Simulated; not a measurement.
What does this script print? It uses the Python package of the program (0.2.0).

Script `adiabatic_alh3ssi.py`:
```python
"""How AlH3SSi relaxes after losing an electron."""

import itertools
import warnings

import dft as az
from ase.data import atomic_numbers, covalent_radii
import numpy as np

warnings.simplefilter("ignore", az.DeckWarning)

geometry_ang = [
    ("Al", [-1.2118, -0.6658, -0.3347]),
    ("Si", [0.7725, 0.2666, 0.412]),
    ("S", [-0.8488, 1.6168, -0.0197]),
    ("H", [-1.5823, -1.7807, -1.3619]),
    ("H", [1.8645, 0.3472, -0.5923]),
    ("H", [1.0481, 0.1518, 1.8505]),
]
molecule = az.Crystal.molecule()
for symbol, xyz in geometry_ang:
    molecule = molecule.atom(symbol, xyz)

setup = (
    molecule.calculation()
    .basis(gaussian="def2-SVP")
    .functional("pbe")
)
symbols = [site.symbol for site in molecule.cartesian_sites]
start = np.array([site.position_ang for site in molecule.cartesian_sites], dtype=float)
r = setup.relax(force_tolerance=0.01, max_steps=100).run(threads=1, backend="cpu").report
end = np.array(r["positions_ang"])

minimum = az.Crystal.molecule()
for symbol, place in zip(symbols, end):
    minimum = minimum.atom(symbol, place.tolist())
ion = (
    minimum.calculation()
    .basis(gaussian="def2-SVP")
    .functional("pbe")
    .charge(1)
    .spin("collinear", total=1)
)
vertical = ion.run(threads=1, backend="cpu").report
settled = ion.relax(force_tolerance=0.01, max_steps=80).run(threads=1, backend="cpu").report
print(f"vertical ionisation energy   {vertical['free_energy_ev'] - r['free_energy_ev']:.3f} eV")
print(f"adiabatic, no zero point     {settled['free_energy_ev'] - r['free_energy_ev']:.3f} eV")
print(f"relaxation energy of the ion {vertical['free_energy_ev'] - settled['free_energy_ev']:.3f} eV")
ionised = np.array(settled["positions_ang"])
# pairs closer than 1.2 times the sum of covalent radii, before or after
radius = [covalent_radii[atomic_numbers[s]] for s in symbols]
span = lambda where, i, j: np.linalg.norm(where[i] - where[j])
bonded = [(i, j) for i, j in itertools.combinations(range(len(symbols)), 2) if min(span(end, i, j), span(ionised, i, j)) < 1.2 * (radius[i] + radius[j])]
print("pair        before    after (A)")
for i, j in bonded:
    print(f"{symbols[i]}{i}-{symbols[j]}{j}".ljust(10), f"{span(end, i, j):8.4f} {span(ionised, i, j):8.4f}")
for first, second in list(itertools.combinations(bonded, 2)):
    shared = set(first) & set(second)
    if shared and symbols[(j := shared.pop())] != "H":
        i, k = sorted((set(first) | set(second)) - {j})
        u, v = ionised[i] - ionised[j], ionised[k] - ionised[j]
        angle = np.degrees(np.arccos(np.clip(u @ v / np.linalg.norm(u) / np.linalg.norm(v), -1, 1)))
        print(f"final angle {symbols[i]}{i}-{symbols[j]}{j}-{symbols[k]}{k}: {angle:.2f} deg")
```

```console
$ python adiabatic_alh3ssi.py
vertical ionisation energy   8.637 eV
adiabatic, no zero point     8.120 eV
relaxation energy of the ion 0.517 eV
pair        before    after (A)
Al0-Si1      2.3380   2.5925
Al0-S2       2.1939   2.1709
Al0-H3       1.5880   1.5706
Si1-S2       2.2456   2.1656
Si1-H4       1.5062   1.4935
Si1-H5       1.5061   1.4935
final angle Si1-Al0-S2: 53.19 deg
final angle Si1-Al0-H3: 152.64 deg
final angle Al0-Si1-S2: 53.38 deg
final angle Al0-Si1-H4: 116.92 deg
final angle Al0-Si1-H5: 116.93 deg
final angle S2-Al0-H3: 154.17 deg
final angle Al0-S2-Si1: 73.43 deg
final angle S2-Si1-H4: 116.80 deg
final angle S2-Si1-H5: 116.80 deg
final angle H4-Si1-H5: 119.24 deg
```

The energies are electronic: no zero-point or thermal terms, and the basis set is short of its limit. The product may relax into another structure. Each relaxation finds its nearest minimum, which needn't be the lowest. It ran for 45 s on 1 thread of Arm Neoverse V1 (shared host), peak memory 0.23 GiB.
